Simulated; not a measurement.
Gas-phase electronic energies from the program, PBE0-D4/def2-TZVP geometries. CCSD(T)/CBS is the MP2 limit (def2-TZVPP, def2-QZVPP) plus CCSD(T) − MP2 in def2-TZVPP, frozen cores. Functionals use def2-TZVPP. HSE06 is defined as in plane-wave codes. Each species was taken in one conformer, which may not be the lowest.

Consider the isomerisation: `CNC(O)(F)F` → `NC(F)OCF`.

`CNC(O)(F)F`:

Z-matrix (Å, degrees):
```
C
N 1 1.454
H 1 1.096 2 113.4
H 1 1.090 2 108.4 3 121.0
H 1 1.089 2 109.4 3 -121.5
C 2 1.407 1 116.4 3 59.1
H 2 1.011 1 112.1 3 -66.4
F 6 1.358 2 114.0 1 -60.6
O 6 1.358 2 112.0 1 179.4
F 6 1.359 2 108.6 1 56.1
H 9 0.963 6 107.1 2 -48.5
```

`NC(F)OCF`:

```xyz
11

N     1.129   -0.644    1.388
C     0.421    0.178    0.512
F     1.259    0.963   -0.301
O    -0.321   -0.638   -0.324
C    -1.180    0.019   -1.178
F    -2.256    0.523   -0.484
H     1.712   -0.108    2.014
H     1.680   -1.328    0.887
H    -0.201    0.898    1.051
H    -0.694    0.860   -1.680
H    -1.548   -0.724   -1.886
```

Problem. Is it downhill or uphill in electronic energy at CCSD(T)/CBS, and by how much? (Estimate.)

Solution. Computed: Uphill: ΔE = +42.3 kJ/mol.

Problem. What do these levels give: HSE06-D4, CAM-B3LYP-D4, ωB97X-V, BLYP, BHLYP, LC-ωPBE, RPA@PBE/def2-TZVPP, HF/def2-SVP, MP2/def2-TZVPP, CCSD(T)/def2-TZVPP, MP2/def2-QZVPP, SCS-MP2/def2-QZVPP? (Estimate.)

Solution. The program gave: HSE06-D4 44.2, CAM-B3LYP-D4 38.2, ωB97X-V 41.5, BLYP 26.5, BHLYP 38.7, LC-ωPBE 44.5, RPA@PBE/def2-TZVPP 37.4, HF/def2-SVP 49.1, MP2/def2-TZVPP 44.9, CCSD(T)/def2-TZVPP 42.8, MP2/def2-QZVPP 44.6, SCS-MP2/def2-QZVPP 40.2 kJ/mol.

Largest T1 diagnostic among the species: 0.012.

At CCSD(T), def2-SVP lies +13.9 kJ/mol from the extrapolated value and def2-TZVPP +0.5 kJ/mol. Leaving LDA and LC-ωPBE aside and taking each functional with its dispersion term where it has one, the values, not all of them listed here, spread over 18.4 kJ/mol, from BLYP-D4 to r2SCAN0-D4. LDA lies +11.4 kJ/mol from PBE without D4. From BLYP to BHLYP (50 % exact exchange), in def2-TZVPP and without D4, ΔE moves by +12.2 kJ/mol.

Wall times of runs on species here (11 atoms): BLYP-D4/def2-TZVPP single point (2 runs), 1.7 to 2.1 s each; PBE0-D4/def2-TZVPP single point (2 runs), 2.3 to 3.2 s each; B3LYP-D4/def2-TZVPP single point (2 runs), 3.3 to 5.5 s each; CCSD(T)/def2-SVP single point (2 runs), 8 to 10 s each; PBE0-D4/def2-TZVP relaxation (2 runs), 20 to 37 s each; CCSD(T)/def2-TZVPP single point (2 runs), 2.9 to 5.2 min each. They ran on 4 threads of Arm Neoverse V1 or Intel Xeon Platinum 8488C (where recorded). Some hosts were shared with other jobs. The program was a development build.
